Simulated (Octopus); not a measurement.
# NO+ (nitrosonium), step by step

We compute a series of 24 runs (PZ81 LDA) of NO. The setting varied is the grid spacing, density conv, box margin. 

The results are computed with Octopus 16.4.

15 further runs of the same task are left out: 15 set aside as unsound or not needed.

### 1 The system as given

NO+ has 2 atoms, charge +1, and is taken as a singlet. SMILES: `N#[O+]`. The bond length is the measured one.

Bond lengths: N1–O2 1.063 Å.

### 2 Energy and gradient at PZ81 LDA (scalar, in the pseudopotentials, hscv_lda potentials, box margin 4.5 angstrom, extra states 0, grid spacing 0.182 angstrom, mix field default) (run 1)

The run is started by

```sh
$ OMP_NUM_THREADS=1 octopus > gs.log
```

The log of the run:

```text
Version                : 16.4
************************** Calculation Mode **************************
Input: [CalculationMode = gs]
Input: [SpinComponents = unpolarized]
******************************* Space ********************************
Octopus will run in 3 dimension(s).
Octopus will treat the system as periodic in 0 dimension(s).
Input: [AllElectronType = no]
Input: [PseudopotentialSet = hscv_lda]
Reading Coordinates from Coordinates block
****************************** Species *******************************
** Warning:
**   Eigenstate for l =  1 is not normalized
**   (abs(1 - norm) =     0.000020)
  Species 'N'
    type             : pseudopotential
    file format      : QSO
    valence charge   : 5.0
    atomic number    :   7
    form on file     : semilocal
    orbital origin   : from file
    lmax             : 1
    llocal           : 1
    projectors per l : 1
    total projectors : 1
    application form : kleinman-bylander
    orbitals         :  4
    bound orbitals   :  4
  Species 'O'
    type             : pseudopotential
    file format      : QSO
    valence charge   : 6.0
    atomic number    :   8
    form on file     : semilocal
    orbital origin   : from file
    lmax             : 1
    llocal           : 1
    projectors per l : 1
    total projectors : 1
    application form : kleinman-bylander
    orbitals         :  4
    bound orbitals   :  4
***************************** Symmetries *****************************
Symmetry elements : (Cinf) (sigma)
Symmetry group    : Cinfv
Input: [CurvMethod = curv_affine]
Input: [DerivativesStencil = stencil_star]
Input: [SmearingFunction = semiconducting]
Input: [SymmetrizeDensity = no]
******************************* States *******************************
Total electronic charge  =       10.000
Number of states         =        5
States block-size        =        4
************************** Parallelization ***************************
Info: Octopus will run in *serial*
******************************** Grid ********************************
Simulation Box:
  Type = minimum
  Radius  [A] =   4.500
Main mesh:
  Spacing [A] = ( 0.182, 0.182, 0.182)    volume/point [A^3] =      0.00603
  # inner mesh =      74387
  # total mesh =     107739
  Grid Cutoff [eV] =  1135.219558    Grid Cutoff [Ry] =    83.437106
Input: [StatesPack = yes]
Input: [StatesOrthogonalization = cholesky_serial]
**************************** Theory Level ****************************
Input: [TheoryLevel = kohn_sham]
Exchange-correlation:
  Exchange
    Slater exchange (LDA)
  Correlation
    Perdew & Zunger (Modified) (LDA)
****************************** Hartree *******************************
Input: [DressedOrbitals = no]
The chosen Poisson solver is 'interpolating scaling functions'
Input: [FilterPotentials = filter_TS]
Info: Pseudopotential for N
  Radii for localized parts:
    local part     =  1.5 A
    non-local part =  0.9 A
    orbitals       =  4.2 A
Info: Pseudopotential for O
  Radii for localized parts:
    local part     =  1.5 A
    non-local part =  0.9 A
    orbitals       =  3.8 A
Input: [RelativisticCorrection = non_relativistic]
Input: [DFTULevel = dft_u_none]
Input: [MagneticConstrain = 0]
****************** Approximate memory requirements *******************
Mesh
  global  :       0.8 MiB
  local   :       3.3 MiB
  total   :       4.1 MiB
States
  real    :       4.1 MiB (par_kpoints + par_states + par_domains)
  complex :       8.2 MiB (par_kpoints + par_states + par_domains)
Info: Generating external potential
      done.
Input: [InteractionTiming = timing_exact]
Info: Octopus initialization completed.
Info: Starting calculation mode.
Info: Allocating ground state wave-functions
      Block       1 contains       4 states:       1 -       4
      Block       2 contains       1 states:       5 -       5
Info: Ground-state allocation done.
**************************** Eigensolver *****************************
Input: [Eigensolver = cg]
Input: [Preconditioner = pre_filter]
Input: [PreconditionerFilterFactor = 0.5000]
Input: [SubspaceDiagonalization = standard]
Input: [MixField = potential] (what to mix during SCF cycles)
Input: [MixingScheme = broyden]
Info: Mixing uses    4 steps and restarts after   20 steps.
Input: [LCAOStart = lcao_states]
Input: [LCAOScaleFactor = 1.000]
Input: [LCAOMaximumOrbitalRadius = 10.58 A]
Info: Double-precision storage for     3 extra orbitals will be allocated.
Info: Unnormalized total charge =     10.999391
Info: Renormalized total charge =     10.000000
Info: Setting up Hamiltonian.
Info: Performing initial LCAO calculation with      8 orbitals.
Info: Getting Hamiltonian matrix elements.
Eigenvalues [eV]
 #st  Spin   Eigenvalue      Occupation
   1   --   -50.489019       2.000000
   2   --   -32.412733       2.000000
   3   --   -30.250132       2.000000
   4   --   -30.250132       2.000000
   5   --   -26.834689       2.000000
Info: Ground-state restart information will be written to 'restart/gs'.
Info: SCF using real wavefunctions.
Info: Starting SCF iteration.
*********************** SCF CYCLE ITER #    1 ************************
 etot  = -8.07254459E+02 abs_ev   =  1.94E+01 rel_ev   =  5.38E-02
 ediff =        2.97E+01 abs_dens =  2.72E+00 rel_dens =  2.72E-01
Converged eigenvectors: 0
#  State  Eigenvalue [eV]  Occupation    Error
      1      -53.336273    2.000000   ( 9.6E-02)
      2      -33.834689    2.000000   ( 1.0E-01)
      3      -32.418905    2.000000   ( 1.0E-01)
      4      -32.418905    2.000000   ( 1.0E-01)
      5      -27.903581    2.000000   ( 7.8E-02)
                                                                     ^
*********************** SCF CYCLE ITER #    2 ************************
 etot  = -7.43340121E+02 abs_ev   =  3.17E+01 rel_ev   =  9.65E-02
 ediff =        2.35E+00 abs_dens =  1.54E+00 rel_dens =  1.54E-01
Converged eigenvectors: 0
#  State  Eigenvalue [eV]  Occupation    Error
      1      -49.385503    2.000000   ( 3.0E-02)
      2      -29.663160    2.000000   ( 4.1E-02)
      3      -29.026233    2.000000   ( 4.8E-02)
      4      -29.026233    2.000000   ( 4.8E-02)
      5      -26.971176    2.000000   ( 1.9E-02)
                                                                     ^
[eigenvalue tables of the cycles between left out]
*********************** SCF CYCLE ITER #    3 ************************
 etot  = -7.27514268E+02 abs_ev   =  1.10E+01 rel_ev   =  3.47E-02
 ediff =        5.82E-01 abs_dens =  1.94E-01 rel_dens =  1.94E-02
*********************** SCF CYCLE ITER #    4 ************************
 etot  = -7.01872592E+02 abs_ev   =  2.03E+01 rel_ev   =  6.82E-02
 ediff =        9.42E-01 abs_dens =  5.91E-01 rel_dens =  5.91E-02
*********************** SCF CYCLE ITER #    5 ************************
 etot  = -6.97284512E+02 abs_ev   =  1.66E+00 rel_ev   =  5.64E-03
 ediff =        1.69E-01 abs_dens =  1.93E-01 rel_dens =  1.93E-02
*********************** SCF CYCLE ITER #    6 ************************
 etot  = -6.97011857E+02 abs_ev   =  1.30E+00 rel_ev   =  4.39E-03
 ediff =        1.00E-02 abs_dens =  2.11E-01 rel_dens =  2.11E-02
*********************** SCF CYCLE ITER #    7 ************************
 etot  = -6.97625604E+02 abs_ev   =  9.88E-03 rel_ev   =  3.33E-05
 ediff =        2.26E-02 abs_dens =  6.40E-02 rel_dens =  6.40E-03
*********************** SCF CYCLE ITER #    8 ************************
 etot  = -6.99720018E+02 abs_ev   =  5.15E-01 rel_ev   =  1.73E-03
 ediff =        7.70E-02 abs_dens =  9.62E-02 rel_dens =  9.62E-03
*********************** SCF CYCLE ITER #    9 ************************
 etot  = -6.99220337E+02 abs_ev   =  1.37E-01 rel_ev   =  4.62E-04
 ediff =        1.84E-02 abs_dens =  2.34E-02 rel_dens =  2.34E-03
*********************** SCF CYCLE ITER #   10 ************************
 etot  = -6.99163462E+02 abs_ev   =  1.04E-02 rel_ev   =  3.50E-05
 ediff =        2.09E-03 abs_dens =  6.72E-03 rel_dens =  6.72E-04
*********************** SCF CYCLE ITER #   11 ************************
 etot  = -6.98947677E+02 abs_ev   =  5.98E-02 rel_ev   =  2.01E-04
 ediff =        7.93E-03 abs_dens =  9.78E-03 rel_dens =  9.78E-04
*********************** SCF CYCLE ITER #   12 ************************
 etot  = -6.98838072E+02 abs_ev   =  3.70E-02 rel_ev   =  1.25E-04
 ediff =        4.03E-03 abs_dens =  7.15E-03 rel_dens =  7.15E-04
*********************** SCF CYCLE ITER #   13 ************************
 etot  = -6.98759210E+02 abs_ev   =  2.41E-02 rel_ev   =  8.12E-05
 ediff =        2.90E-03 abs_dens =  3.31E-03 rel_dens =  3.31E-04
*********************** SCF CYCLE ITER #   14 ************************
 etot  = -6.98773537E+02 abs_ev   =  3.04E-03 rel_ev   =  1.02E-05
 ediff =        5.27E-04 abs_dens =  1.60E-03 rel_dens =  1.60E-04
*********************** SCF CYCLE ITER #   15 ************************
 etot  = -6.98802827E+02 abs_ev   =  1.64E-03 rel_ev   =  5.52E-06
 ediff =        1.08E-03 abs_dens =  2.32E-03 rel_dens =  2.32E-04
*********************** SCF CYCLE ITER #   16 ************************
 etot  = -6.98802845E+02 abs_ev   =  1.85E-03 rel_ev   =  6.23E-06
 ediff =        6.75E-07 abs_dens =  3.26E-04 rel_dens =  3.26E-05
*********************** SCF CYCLE ITER #   17 ************************
 etot  = -6.98802288E+02 abs_ev   =  6.18E-05 rel_ev   =  2.08E-07
 ediff =        2.05E-05 abs_dens =  7.07E-05 rel_dens =  7.07E-06
*********************** SCF CYCLE ITER #   18 ************************
 etot  = -6.98800908E+02 abs_ev   =  2.84E-04 rel_ev   =  9.56E-07
 ediff =        5.07E-05 abs_dens =  7.09E-05 rel_dens =  7.09E-06
*********************** SCF CYCLE ITER #   19 ************************
 etot  = -6.98800836E+02 abs_ev   =  3.15E-05 rel_ev   =  1.06E-07
 ediff =        2.67E-06 abs_dens =  5.25E-06 rel_dens =  5.25E-07
*********************** SCF CYCLE ITER #   20 ************************
 etot  = -6.98801420E+02 abs_ev   =  1.46E-04 rel_ev   =  4.93E-07
 ediff =        2.15E-05 abs_dens =  3.00E-05 rel_dens =  3.00E-06
*********************** SCF CYCLE ITER #   21 ************************
 etot  = -6.98801578E+02 abs_ev   =  2.19E-05 rel_ev   =  7.36E-08
 ediff =        5.79E-06 abs_dens =  1.11E-05 rel_dens =  1.11E-06
*********************** SCF CYCLE ITER #   22 ************************
 etot  = -6.98801457E+02 abs_ev   =  2.21E-05 rel_ev   =  7.44E-08
 ediff =        4.42E-06 abs_dens =  7.47E-06 rel_dens =  7.47E-07
Converged eigenvectors: 0
#  State  Eigenvalue [eV]  Occupation    Error
      1      -45.313423    2.000000   ( 2.4E-07)
      2      -27.311283    2.000000   ( 3.3E-07)
      3      -26.181001    2.000000   ( 1.7E-07)
      4      -26.181001    2.000000   ( 1.7E-07)
      5      -23.416945    2.000000   ( 3.7E-07)
                                                                     ^
*********************** SCF CYCLE ITER #   23 ************************
 etot  = -6.98801479E+02 abs_ev   =  1.39E-05 rel_ev   =  4.68E-08
 ediff =        8.07E-07 abs_dens =  4.18E-07 rel_dens =  4.18E-08
Converged eigenvectors: 4
#  State  Eigenvalue [eV]  Occupation    Error
      1      -45.313425    2.000000   ( 7.4E-08)
      2      -27.311285    2.000000   ( 4.4E-08)
      3      -26.181003    2.000000   ( 7.4E-08)
      4      -26.181003    2.000000   ( 7.4E-08)
      5      -23.416946    2.000000   ( 2.1E-07)
                                                                     ^
Info: SCF converged in   23 iterations
** Warning:
**   Some of the states are not fully converged!
Info: Number of matrix-vector products:       1010
Octopus emitted 2 warnings.
```

Run time: 3.9 s. Hardware: 1 thread of Intel Xeon 6975P-C (Granite Rapids), shared host; peak memory 0.077 GiB.

(Part 1 of 4 ends here.)
